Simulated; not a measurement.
B20 (FeSi-type) RuSi, relaxed (plane waves) with several semilocal functionals. Each gives its own volume and its own bulk modulus:

| level | V0 (Å³/atom) | bulk modulus B0 (GPa) | ln V0 | ln B0 |
|---|---|---|---|---|
| PBEsol-D3(BJ) | 12.539 | 251.8 | 2.5288 | 5.5286 |
| PBE-D3(BJ) | 12.854 | 230.0 | 2.5537 | 5.4381 |
| r²SCAN-D4 | 12.905 | 229.4 | 2.5576 | 5.4355 |
| PBE-D4 | 12.913 | 227.8 | 2.5582 | 5.4285 |
| PBE | 13.276 | 206.6 | 2.5860 | 5.3308 |
| BLYP | 14.129 | 153.9 | 2.6482 | 5.0363 |

Fit a straight line to ln B0 against ln V0. What does it predict for rVV10, whose volume is 13.516 Å³/atom?

With x = ln V0 and y = ln B0: means 2.57208 and 5.36630; Σ(Δx Δy) = -0.03582, Σ(Δx²) = 0.008601, so the slope is -4.16. At x = 2.6039 the line gives y = 5.36630 + (-4.16) × (2.6039 − 2.57208) = 5.2339, or 187.5 GPa. The run with rVV10 gives 194.2 GPa, +3.6 % from the line. The rows used scatter about it by up to 2.3 %, while the largest value lies 64 % above the smallest. For comparison, PBE's own equation of state has B′ = 5.4, the slope −d ln B/d ln V at a fixed functional; the two needn't agree, since functionals also differ at one volume.

The program's density-functional and Hartree–Fock values are scalar-relativistic unless marked +SOC, with PAW data made under PBE.

The program is a first-principles code.
